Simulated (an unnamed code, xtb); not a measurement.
## Isomers of C4H8Cl2 in order of energy

6 gas-phase structures of C4H8Cl2, from a drawn sample of its isomers (lower ones may exist). Each was relaxed with GFN2-xTB; where two conformers were screened, the lower at r2SCAN-D4/def2-SVP is listed:

A. `C[C@H](Cl)CCCl`, a singlet
B. `CC(CCl)CCl`, a singlet
C. `CCCC(Cl)Cl`, a singlet
D. `CC(C)(Cl)CCl`, a singlet
E. `ClCCCCCl`, a singlet
F. `CC(C)C(Cl)Cl`, a singlet

Task: Estimate their order in r2SCAN-D4/def2-SVP energy at these geometries, lowest first.

Result: Calculated order at r2SCAN-D4/def2-SVP: D (0.0), A (8.8), B (17.0), E (20.6), F (21.5), C (28.6) kJ/mol. Less than 1 kcal/mol parts B and E; E and F, so the order within those pairs means little.

Energies above the lowest of each column, in kJ/mol; the last columns are at PBE-D3(BJ)/def2-SVP geometries:

```csv
structure,GFN2-xTB,HF/STO-3G,r2SCAN-D4/def2-SVP,PBE-D3(BJ)/def2-SVP,CCSD(T)/def2-SVP + ΔMP2/def2-TZVPP
D,0.0,2.8,0.0,0.0,0.0
A,12.6,0.0,8.8,6.1,9.0
B,19.9,7.3,17.0,13.4,14.9
E,25.2,7.0,20.6,16.0,19.8
F,16.4,25.2,21.5,16.1,22.3
C,23.5,24.9,28.6,22.0,30.2
```

CCSD(T)/def2-SVP + ΔMP2/def2-TZVPP puts D lowest; HF/STO-3G picks A. Flexible structures stand in one conformer each, not always the lowest. ΔMP2 is the change of the MP2 energy from the smaller to the larger basis.

Over these structures GFN2-xTB departs from r2SCAN-D4/def2-SVP by 3.6 kJ/mol on average once a common shift is removed. The r2SCAN-D4/def2-SVP energy: about 2.6 s on a shared host (unnamed code).

Hardware used for the timed runs behind this: 2 threads of AMD EPYC 7R43 (Zen 3). The machines were shared with other jobs. The unnamed code was a development build.
